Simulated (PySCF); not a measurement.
# BHCl2 (SMILES [H]B(Cl)Cl) at M06-2X/STO-3G

Aim: the vertical singlet–triplet gap of BHCl2 at M06-2X/STO-3G, from 2 runs. Input form: a Python script.

The calculation is run with PySCF 2.14.0.

23 further runs of the same task are left out: 10 that didn't finish, 13 set aside as unsound or not needed.

**1. The system as given**

The species is BHCl2 (4 atoms), meant as a singlet with charge 0. As SMILES, `[H]B(Cl)Cl`. Geometry: relaxed at GFN2-xTB.

Bond lengths: B1–Cl2 1.701 Å, B1–Cl3 1.702 Å, B1–H4 1.173 Å. Angles: Cl2–B1–Cl3 120.2°, Cl2–B1–H4 119.9°, Cl3–B1–H4 119.9°.

**2. A single-point energy at M06-2X/STO-3G**

File run.py:

```python
from pyscf import gto, dft

mol = gto.M(
    atom='''
B     -0.127122    -0.212311     0.002192
Cl     3.086660    -0.275446     0.023773
Cl    -1.688546     2.598978    -0.033051
H     -1.270992    -2.111221     0.007086
''',
    max_memory=1860,
    spin=0,
    verbose=3,
    basis='sto-3g',
    unit='bohr',
)

mf = dft.RKS(mol, xc='m06-2x')
mf.conv_tol = 1e-10
mf.grids.level = 5
mf.kernel()
if not mf.converged:
    mf = mf.newton().run(mf.mo_coeff, mf.mo_occ)

etot = mf.e_tot
print('E(%s) = %.9f' % ('M06-2X', etot))
```

On the command line:

```sh
$ OMP_NUM_THREADS=1 python run.py
```

The log of the run:

```text
converged SCF energy = -935.622003054329
E(M06-2X) = -935.622003054
```

Run time: 3.9 s. Hardware: 1 thread of Arm Neoverse V1, shared host; peak memory 0.22 GiB.

**3. The triplet**

File calc.py:

```python
from pyscf import gto, dft

mol = gto.M(
    atom=[
    ('B', (-0.067270, -0.112350, 0.001160)),
    ('Cl', (1.633390, -0.145760, 0.012580)),
    ('Cl', (-0.893540, 1.375320, -0.017490)),
    ('H', (-0.672580, -1.117210, 0.003750)),
],
    spin=2,
    verbose=3,
    basis='sto-3g',
    max_memory=1860,
)

mf = dft.UKS(mol, xc='m06-2x')
mf.conv_tol = 1e-10
mf.grids.level = 5
mf.kernel()
if not mf.converged:
    mf = mf.newton().run(mf.mo_coeff, mf.mo_occ)

e_final = mf.e_tot
print('Final energy', e_final)
```

On the command line:

```sh
$ OMP_NUM_THREADS=1 python calc.py
```

The log of the run:

```text
WARN: HOMO 0.00737911845343003 >= LUMO -0.381461821138526

WARN: HOMO -0.133877733474345 >= LUMO -0.20000881786843

WARN: HOMO -0.0985403808163271 >= LUMO -0.190084794949441

WARN: HOMO -0.104311733283889 >= LUMO -0.187821540881891

WARN: HOMO -0.103154419005234 >= LUMO -0.187730929765128

WARN: HOMO -0.103071474932509 >= LUMO -0.187914089802846

WARN: HOMO -0.102964659173765 >= LUMO -0.187895489203619

WARN: HOMO -0.102955676747977 >= LUMO -0.187905765900875

WARN: HOMO -0.102953953110271 >= LUMO -0.187907745626898

WARN: HOMO -0.102953336642349 >= LUMO -0.187907346088332

WARN: HOMO -0.102953314337496 >= LUMO -0.187907289808708

converged SCF energy = -935.382715723338  <S^2> = 2.0024222  2S+1 = 3.0016143
Final energy -935.3827157233376
```

It took 8.1 s on 1 thread of Arm Neoverse V1, shared host; peak memory 0.23 GiB.

**4. What came out**

Level: M06-2X/STO-3G.

```
                                        quantity          value
                           singlet: total energy  -935.62200 Eh
                          singlet: dipole moment         0.87 D
                            singlet: HOMO energy       -9.21 eV
                            singlet: LUMO energy        1.40 eV
                          singlet: HOMO–LUMO gap       10.61 eV
                           triplet: total energy  -935.38272 Eh
                          triplet: dipole moment         0.73 D
     triplet: HOMO energy (highest over α and β)       -2.80 eV
                                   triplet: ⟨S²⟩          2.002
vertical energy of the triplet above the singlet       6.511 eV
```

At this shape the triplet lies 6.51 eV (150 kcal/mol) above the singlet. In a minimal basis such a difference can be off by several eV, whatever the method. Mulliken charges (singlet) run from -0.13 on Cl3 to +0.26 on B1; they depend strongly on the basis. Mulliken charges (triplet) run from -0.05 on Cl2 to +0.10 on H4.
